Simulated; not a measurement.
fcc Cu, treated with PBE (PAW).

Run with plane-wave cutoff 500 eV, 16×16×1 k mesh (along the axes of the cell as run), Fermi–Dirac smearing 0.1 eV, scalar-relativistic PAW data made under PBE.

Q: Predict the surface energy of the (210) face and work function of the (210) face.

A: 
- surface energy of the (210) face: 1.63 J/m²
- work function of the (210) face: 4.30 eV

The slab of 20 atoms is relaxed and unreconstructed.

The computed numbers hold no vibrational or temperature effects.

Cost on a shared machine: very roughly 2.7 core-hours.
